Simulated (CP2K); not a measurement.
# Si3H8 (trisilane) at PM3

Aim: the energy change on altering one bond length of Si3H8 (trisilane) at PM3, from 2 runs. 

Program for the calculation: CP2K 2026.2.

3 further runs of the same task are left out: 2 that didn't finish, 1 set aside as unsound or not needed.

## Step 1: The structure to begin with

Si3H8 has 11 atoms, charge 0, and is taken as a singlet. SMILES: `[SiH3][SiH2][SiH3]`. The coordinates come from a PBE0-D4/def2-TZVP relaxation.

Bond lengths: Si1–Si2 2.338 Å, Si2–Si3 2.338 Å, Si1–H4 1.488 Å, Si1–H5 1.488 Å, Si1–H6 1.488 Å, Si2–H7 1.490 Å, Si2–H8 1.490 Å, Si3–H9 1.488 Å, Si3–H10 1.488 Å, Si3–H11 1.488 Å. Some angles: Si1–Si2–Si3 110.4°, Si1–Si2–H7 109.6°, Si1–Si2–H8 109.6°, Si3–Si2–H7 109.6°, Si3–Si2–H8 109.6°, Si2–Si1–H4 111.2°, Si2–Si1–H5 109.8°, Si2–Si1–H6 109.8°, Si2–Si3–H9 109.8°, Si2–Si3–H10 109.8°.

## Step 2: The energy at PM3

Input file qs.inp:

```
&GLOBAL
    PROJECT qs
    RUN_TYPE ENERGY
    PRINT_LEVEL MEDIUM
&END GLOBAL

&FORCE_EVAL
    METHOD QS
    &DFT
        CHARGE 0
        MULTIPLICITY 1
        &QS
            METHOD PM3
            EPS_DEFAULT 1.0E-10
            &SE
                &COULOMB
                    CUTOFF [angstrom] 50
                    RC_RANGE [angstrom] 0
                &END COULOMB
                &EXCHANGE
                    CUTOFF [angstrom] 50
                    RC_RANGE [angstrom] 0
                &END EXCHANGE
            &END SE
        &END QS
        &POISSON
            PERIODIC NONE
            POISSON_SOLVER ANALYTIC
        &END POISSON
        # SCF settings
        &SCF
            SCF_GUESS ATOMIC
            EPS_SCF 1.0E-07
            MAX_SCF 100
            ADDED_MOS 8
            &DIAGONALIZATION
                ALGORITHM STANDARD
            &END DIAGONALIZATION
            &MIXING
                METHOD DIRECT_P_MIXING
                ALPHA 0.4
            &END MIXING
        &END SCF
        &PRINT
            &MOMENTS
                PERIODIC F
                REFERENCE COM
                MAX_MOMENT 1
            &END MOMENTS
            &MO ON
                ENERGIES T
                OCCUPATION_NUMBERS T
                NDIGITS 6
                &EACH
                    QS_SCF 0
                &END EACH
                ADD_LAST NUMERIC
            &END MO
            &HIRSHFELD OFF
            &END HIRSHFELD
        &END PRINT
    &END DFT
    &SUBSYS
        # box in angstrom
        &CELL
            ABC [angstrom] 17.2 16.3 15.7
            PERIODIC NONE
        &END CELL
        &COORD
            UNIT bohr
            Si    -2.4426033     2.5827454    -0.9926164
            Si    -0.8741306    -1.5255759    -0.5599636
            Si     3.0839008    -1.4634039     1.4035941
            H     -4.9621373     2.5846162    -2.2395522
            H     -0.6690197     4.1204344    -2.5399242
            H     -2.6882110     3.7796223     1.5394465
            H     -0.6489320    -2.7215080    -3.0994532
            H     -2.6652319    -3.0628681     0.9758357
            H      2.8647303    -0.2927942     3.9503402
            H      4.8827122     0.0600555    -0.1285959
            H      4.1188660    -4.0613238     1.6908702
        &END COORD
        &TOPOLOGY
            &CENTER_COORDINATES
            &END CENTER_COORDINATES
        &END TOPOLOGY
    &END SUBSYS
&END FORCE_EVAL
```

The run is started by

```bash
$ OMP_NUM_THREADS=1 cp2k.psmp -i qs.inp > qs.out 2>&1
```

The program printed (excerpt; [...] marks lines left out):

```text
CP2K| version string:                                       CP2K version 2026.2
[...]
 GLOBAL| Method name                                                        CP2K
[...]
 GLOBAL| Run type                                                         ENERGY
[...]
                             - Atoms:                                         11
[...]
                             - Spherical basis functions:                     20
[...]
 Number of electrons:                                                         20
[...]
     1 P_Mix/Diag. 0.40E+00    0.0     0.77937756        -8.7005007277 -8.70E+00
[...]
    16 DIIS/Diag.  0.22E-07    0.0     0.00000003       -12.4638575546 -3.27E-13
  *** SCF run converged in    16 steps ***
  Core-core repulsion energy [eV]:                            712.68525363572701
  Core Hamiltonian energy [eV]:                              -445.72208748401266
  Two-electron integral energy [eV]:                        -1212.24395680754674
  Electronic energy [eV]:                                   -1051.84406588778597
  Total energy [eV]:                                         -339.15881225205896
  Atomic reference energy [eV]:                               340.12676569890749
  Heat of formation [kcal/mol]:                                22.32153852863391
[...]
 SE_DIPOLE| Moment [Debye]          0.02553646       0.04457602       0.01638499
 SE_DIPOLE| Derivative [a.u.]       0.00000000       0.00000000       0.00000000
 ENERGY| Total FORCE_EVAL ( QS ) energy [hartree]            -12.463857554614673
[...]
```

Wall time 0.2 s (1 thread of Arm Neoverse V2, shared host).

## Step 3: The distorted shape

Input file job.inp:

```
&GLOBAL
   PROJECT_NAME job
   RUN_TYPE ENERGY
   PRINT_LEVEL MEDIUM
&END GLOBAL
&FORCE_EVAL
   METHOD QUICKSTEP
   &DFT
      &QS
         METHOD PM3
         EPS_DEFAULT 1.0E-10
         &SE
            &COULOMB
               CUTOFF [angstrom] 50
               RC_RANGE [angstrom] 0
            &END COULOMB
            &EXCHANGE
               CUTOFF [angstrom] 50
               RC_RANGE [angstrom] 0
            &END EXCHANGE
         &END SE
      &END QS
      &POISSON
         PERIODIC NONE
         POISSON_SOLVER ANALYTIC
      &END POISSON
      &SCF
         SCF_GUESS ATOMIC
         EPS_SCF 1.0E-07
         MAX_SCF 100
         ADDED_MOS 8
         &DIAGONALIZATION
            ALGORITHM STANDARD
         &END DIAGONALIZATION
         &MIXING
            METHOD DIRECT_P_MIXING
            ALPHA 0.4
         &END MIXING
      &END SCF
      &PRINT
         &MOMENTS
            PERIODIC F
            REFERENCE COM
            MAX_MOMENT 1
         &END MOMENTS
         &MO ON
            ENERGIES T
            OCCUPATION_NUMBERS T
            NDIGITS 6
            &EACH
               QS_SCF 0
            &END EACH
            ADD_LAST NUMERIC
         &END MO
         &HIRSHFELD OFF
         &END HIRSHFELD
      &END PRINT
   &END DFT
   &SUBSYS
      &CELL
         ABC 17.3 16.7 15.7
         PERIODIC NONE
      &END CELL
      &COORD
         UNIT bohr
         Si    -2.6778988     3.1990569    -1.0575210
         Si    -0.8741306    -1.5255759    -0.5599636
         Si     3.0839008    -1.4634039     1.4035941
         H     -5.1974328     3.2009277    -2.3044568
         H     -0.9043152     4.7367459    -2.6048287
         H     -2.9235065     4.3959338     1.4745420
         H     -0.6489320    -2.7215080    -3.0994532
         H     -2.6652319    -3.0628681     0.9758357
         H      2.8647303    -0.2927942     3.9503402
         H      4.8827122     0.0600555    -0.1285959
         H      4.1188660    -4.0613238     1.6908702
      &END COORD
      &TOPOLOGY
         &CENTER_COORDINATES
         &END CENTER_COORDINATES
      &END TOPOLOGY
   &END SUBSYS
&END FORCE_EVAL
```

The run is started by

```bash
$ OMP_NUM_THREADS=1 cp2k.psmp job.inp > job.out
```

The program printed (excerpt; [...] marks lines left out):

```text
CP2K| version string:                                       CP2K version 2026.2
[...]
 GLOBAL| Method name                                                        CP2K
[...]
 GLOBAL| Run type                                                         ENERGY
[...]
                             - Atoms:                                         11
[...]
                             - Spherical basis functions:                     20
[...]
 Number of electrons:                                                         20
[...]
     1 P_Mix/Diag. 0.40E+00    0.0     0.77764457        -8.7195866815 -8.72E+00
[...]
    16 DIIS/Diag.  0.32E-07    0.0     0.00000003       -12.4504133897 -4.26E-14
  *** SCF run converged in    16 steps ***
  Core-core repulsion energy [eV]:                            693.87291906276403
  Core Hamiltonian energy [eV]:                              -444.52264202894435
  Two-electron integral energy [eV]:                        -1176.28650990960978
  Electronic energy [eV]:                                   -1032.66589698374924
  Total energy [eV]:                                         -338.79297792098527
  Atomic reference energy [eV]:                               340.12676569890749
  Heat of formation [kcal/mol]:                                30.75787928731869
[...]
 SE_DIPOLE| Moment [Debye]          0.00033796       0.04305808       0.00382292
 SE_DIPOLE| Derivative [a.u.]       0.00000000       0.00000000       0.00000000
 ENERGY| Total FORCE_EVAL ( QS ) energy [hartree]            -12.450413389738600
[...]
```

Wall time 0.2 s (1 thread of Arm Neoverse V2, shared host).

## Step 4: Summary of results

At PM3:

| quantity | value |
| --- | --- |
| first shape: total energy | -12.46386 Eh |
| first shape: dipole moment | 0.05 D |
| first shape: HOMO energy | -9.62 eV |
| first shape: LUMO energy | -1.66 eV |
| first shape: HOMO–LUMO gap | 7.96 eV |
| first shape: heat of formation | 22.3 kcal/mol |
| distorted shape: total energy | -12.45041 Eh |
| distorted shape: dipole moment | 0.04 D |
| distorted shape: HOMO energy | -9.25 eV |
| distorted shape: LUMO energy | -1.65 eV |
| distorted shape: HOMO–LUMO gap | 7.60 eV |
| distorted shape: heat of formation | 30.8 kcal/mol |
| energy change with the Si1–Si2 bond stretched from 2.338 to 2.689 Å | 0.366 eV |

**Reading.** With the Si1–Si2 bond stretched from 2.338 to 2.689 Å the energy rises by 0.37 eV (35.3 kJ/mol). The first shape isn't relaxed at this level, so the change isn't measured from a minimum.
